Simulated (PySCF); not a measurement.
# Building multiplets from coupling constants

Numbering as in the mapped SMILES `[CH2:1]=[C:2]1[CH2:3][C@@H:4]1[F:5]` (H(Xn): hydrogen on atom n). Ha(C1) is cis to C3; Ha(C3) is cis to F5 on the ring; Hb(C1) is trans to C3; Hb(C3) is trans to F5 on the ring.

[PySCF: J: B3LYP/pcJ-1 (spin–dipole term only in couplings to heteroatoms); NMR shieldings at PBE0/pcSseg-1/GIAO; structure optimised with PBE0-D3(BJ)/def2-SVP; one computed conformer; non-relativistic Hamiltonian; in vacuum]

Chemical shifts δ = σref − σ; 13C (σ = 184.41 ppm) against TMS; 19F (σ = 177.25 ppm) vs CFCl3, all at this level.

Spectrometer: 800 MHz for 1H. First-order analysis; couplings under 1 Hz (under 4 Hz in carbon signals) are ignored, and nearly equal couplings are merged; the smaller ones broaden or split the lines further.

(1) What pattern does C2 show in the proton-coupled 13C spectrum?

(2) What pattern does F5 show (19F)?

Results:

(1) A triplet at δ 139.9: 6.5 Hz to Hb(C3) and Ha(C3) (2 × 1H, 2 bonds away). Lines in Hz from the centre (relative intensity): +6.5 (1), +0.0 (2), -6.5 (1). The outer lines are 13.0 Hz apart, the sum of the couplings kept, or 0.065 ppm at this field.

(2) A doublet of doublets of triplets at δ -224.8: 73.0 Hz to H(C4) (1 × 1H, 2 bonds away), 12.7 Hz to Ha(C3) (1 × 1H, 3 bonds away), 1.6 Hz to Hb(C1) and Ha(C1) (2 × 1H, 4 bonds away). Lines in Hz from the centre (relative intensity): +44.5 (1), +42.9 (2), +41.2 (1), +31.8 (1), +30.1 (2), +28.6 (1), -28.6 (1), -30.1 (2), -31.8 (1), -41.2 (1), -42.9 (2), -44.5 (1). The outer lines are 88.9 Hz apart, the sum of the couplings kept, or 0.118 ppm at this field.

Unscaled 3J(H,H) at this level run about 10 % above measured values.

Wall times with 10 atoms in the input: PBE0/pcSseg-1 NMR shielding, 6.6 s; B3LYP/pcJ-1 indirect spin-spin coupling, 16 s. They ran on one thread (processor not recorded). This isn't a like-for-like benchmark.
